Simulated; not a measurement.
## SiC⁺, doublet: the ladder up to full CI

Geometry: a point of a stretch scan, not a stationary point.

```xyz
2

Si    0.0000    0.0000    0.0000
C     0.0000    0.0000    4.0780
```

Basis cc-pVDZ. Only valence electrons are correlated (noble-gas cores frozen), which leaves 7 electrons in 26 orbitals. R marks a restricted (for open shells ROHF) determinant, U an unrestricted one. Active spaces: pair = (3e, 3o) about the gap; valence = (7e, 8o) chosen from the atoms' valence shells.

Full CI is exact within this basis and frozen core; it isn't the basis-set limit. The frozen core follows each run's orbitals, which can shift R against U totals by a few meV.

Unrestricted rows (U) aren't spin-pure: their determinants' ⟨S²⟩ exceeds S(S+1) by up to 1.02, so they mix in states of higher spin.

The R cluster runs have T1 = 0.371 on a determinant 0.91 eV above the lowest RHF solution, too large to trust, so RMP2, RCCSD, RCCSD(T) aren't compared. BCCD(T) turns its orbitals far from the restricted determinant (T1 = 0.394 for the singles of that rotation), so its spin and state can't be checked, and it isn't compared.

The UHF ⟨S²⟩ is 1.769, the T1 diagnostic (RCCSD) is 0.3707 and the largest doubles amplitude (RCCSD) is 0.141. The T1 diagnostic (UCCSD) is 0.0118.

| level | E − E(determinant under the R cluster runs) (eV) |
| --- | --- |
| UHF | -3.2423 |
| UMP2 | -5.6092 |
| UCCSD | -6.6839 |
| UCCSD(T) | -6.7292 |

(1) Estimate how far full CI in cc-pVDZ lies from UCCSD(T). The table doesn't fix it; the size of (T) and the diagnostics are the guide.

(1) Full CI in cc-pVDZ lies 0.35 kcal/mol below UCCSD(T), which is 34 % of the (T) step (-1.04 kcal/mol). More than one determinant leads, and the rest is a large part of (T).

The other levels:

| level | E − E(full CI) (kcal/mol) | share of correlation (%) | wall time |
| --- | --- | --- | --- |
| UCCSDT* | -0.09 | 100.05 | – |
| UCCSDT(Q)* | -0.11 | 100.07 | 20 s |

An asterisk marks runs whose energy the program itself flagged as in doubt.

The correlation energy at full CI, counted from the determinant under the R cluster runs, is -6.744 eV. That run took 11 min on 1 thread of AMD EPYC 7R43, shared host over 9,719,616 determinants.

Run but not shown, since their state, orbitals or frozen core can't be matched to the reference's or they repeat it: RHF, RMP2, CISD, RCCSD, RCCSD(T), BCCD(T), CASSCF (pair space), NEVPT2 (pair space), MRCISD (pair space), MRCISD+Q (pair space), CASSCF (valence space), NEVPT2 (valence space), MRCISD (valence space), MRCISD+Q (valence space).

Times hold each run's SCF and search for its determinant on a shared host, so for small cases they say little of a method's own cost; they ran on 1 thread of AMD EPYC 7R43.

The full-CI state has the irrep A2 of C2v, in the program's axes (one component, if the state is degenerate).

Natural occupations of full CI about the gap: 1.929 1.903 0.987 0.699 0.688 0.340 0.330 0.043 0.010 0.009; effectively unpaired electrons, Σ n²(2−n)², 3.32. No single determinant describes this state well, so single-reference rows can miss without a flag.
